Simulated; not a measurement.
Two isomers of C3H2F2O: A = `O=C1CC1(F)F`, B = `O=C/C(F)=C/F`.

Gas-phase electronic energies from the program, PBE0-D4/def2-TZVP geometries. CBS: MP2 limit from def2 TZ/QZ plus the TZ coupled-cluster correction, frozen cores. DFT in def2-TZVPP. B3LYP here is the variant with VWN-RPA as its local correlation; programs differ in this. One conformer a species, not always the lowest.

A:

```xyz
8

O    -1.949    0.927    0.273
C    -0.887    0.422    0.126
C     0.415    0.035    0.733
C     0.111   -0.263   -0.729
F    -0.054   -1.538   -1.094
F     0.790    0.406   -1.666
H     0.433   -0.809    1.418
H     1.141    0.819    0.939
```

B:

```xyz
8

O    -0.544    1.090    1.583
C    -0.878    0.820    0.459
C    -0.140   -0.092   -0.426
F    -0.667   -0.267   -1.638
C     0.978   -0.708   -0.053
F     1.636   -1.525   -0.850
H    -1.788    1.246   -0.009
H     1.404   -0.565    0.932
```

Problem. Which is lower in electronic energy at CCSD(T)/CBS, and by how much? (An estimate is asked.)

Solution. Computed: B, by 20.2 kcal/mol.

Problem. Give E(B) − E(A) in kcal/mol with ωB97M-V, B3LYP, CCSD/def2-TZVPP, CCSD(T)/def2-TZVPP, PBE-D4, HF/def2-TZVPP, B3LYP-D4. (Estimate.)

Solution. The program gave: ωB97M-V -18.4, B3LYP -22.2, CCSD/def2-TZVPP -19.8, CCSD(T)/def2-TZVPP -20.1, PBE-D4 -18.2, HF/def2-TZVPP -23.3, B3LYP-D4 -22.3. None reverses the order clearly.

Largest T1 diagnostic: 0.015.

In def2-TZVPP, CCSD(T) changes the Hartree–Fock value by +3.3 kcal/mol (the triples alone add −0.3 kcal/mol) and MP2 changes it by +4.7 kcal/mol. From PBE to PBE0 (25 % exact exchange), in def2-TZVPP and without D4, E(B) − E(A) moves by +1.1 kcal/mol.

Wall times of runs on species here (8 atoms): PBE-D4/def2-TZVPP single point (2 runs), 1.9 s each; PBE0-D4/def2-TZVPP single point (2 runs), 2.1 s each; B3LYP-D4/def2-TZVPP single point (2 runs), 3 to 3.3 s each; wB97M-V/def2-TZVPP single point (2 runs), 6 to 8.5 s each; PBE0-D4/def2-TZVP relaxation (2 runs), 19 to 22 s each; CCSD(T)/def2-TZVPP single point (2 runs), 41 s to 2.3 min each. They ran on 4 threads of Arm Neoverse V1 or Intel Xeon 6975P-C. The hosts were shared, so the times are rough. The program was a development build.
